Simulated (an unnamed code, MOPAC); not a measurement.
Reaction (SMILES): [C-](=O)O -> O=C[O-]

Wanted: isomerisation energy (enthalpy at 298 K), in kcal/mol. Set-up: non-relativistic; frozen cores in correlated levels; no spin-orbit coupling; 6-311+G** with 5d; dispersion terms only where a functional's name holds one. Basis-set limits of correlation are two-point, X^-3; Hartree-Fock from the larger set. [CCSD(T)-MP2]/basis is that difference in the basis named. First-principles rows: single points at B3LYP-D3(BJ) geometries (unnamed code), with unscaled harmonic terms from B3LYP/6-31G* at its own minima. Semi-empirical rows: MOPAC heats of formation at their own minima for 298 K.

| species | coefficient | E at B3LYP/6-311+G** (unnamed code), Eh | E at wB97X-V/def2-TZVPD (unnamed code), Eh | H(298 K) - E, kcal/mol | heat of formation at MNDO (MOPAC), kcal/mol |
|---|---|---|---|---|---|
| O=[C-]O | -1 | -189.21373 | -189.16472 | 14.29 | -83.35 |
| O=C[O-] | +1 | -189.27261 | -189.22363 | 15.16 | -101.65 |

Coupled cluster (unnamed code) is a level with limits of its own, used here on species with T1 under 0.025 (0.045 for open shells) and stable references: RI-MP2/CBS(aug-cc-pVTZ,aug-cc-pVQZ)+[CCSD(T)-MP2]/aug-cc-pVTZ. Value to compare with, RI-MP2/CBS(aug-cc-pVTZ,aug-cc-pVQZ)+[CCSD(T)-MP2]/aug-cc-pVTZ (unnamed code): -34.0 kcal/mol. 1 Eh = 627.5095 kcal/mol.

Q: Compute it at each level from the table, and compare with RI-MP2/CBS(aug-cc-pVTZ,aug-cc-pVQZ)+[CCSD(T)-MP2]/aug-cc-pVTZ (unnamed code).

A: 
- B3LYP/6-311+G**: the sum of coefficient times E is -0.05888 Eh, or -36.95 kcal/mol; the thermal terms add 0.87. Result: -36.1 kcal/mol. Its difference against RI-MP2/CBS(aug-cc-pVTZ,aug-cc-pVQZ)+[CCSD(T)-MP2]/aug-cc-pVTZ (unnamed code) is -2.1 kcal/mol.
- wB97X-V/def2-TZVPD: the sum of coefficient times E is -0.05891 Eh, or -36.97 kcal/mol; the thermal terms add 0.87. Result: -36.1 kcal/mol. Its difference against RI-MP2/CBS(aug-cc-pVTZ,aug-cc-pVQZ)+[CCSD(T)-MP2]/aug-cc-pVTZ (unnamed code) is -2.1 kcal/mol.
- MNDO: the sum of coefficient times heat of formation is -18.30 kcal/mol; it needs no thermal term. Its difference against RI-MP2/CBS(aug-cc-pVTZ,aug-cc-pVQZ)+[CCSD(T)-MP2]/aug-cc-pVTZ (unnamed code) is 15.7 kcal/mol.
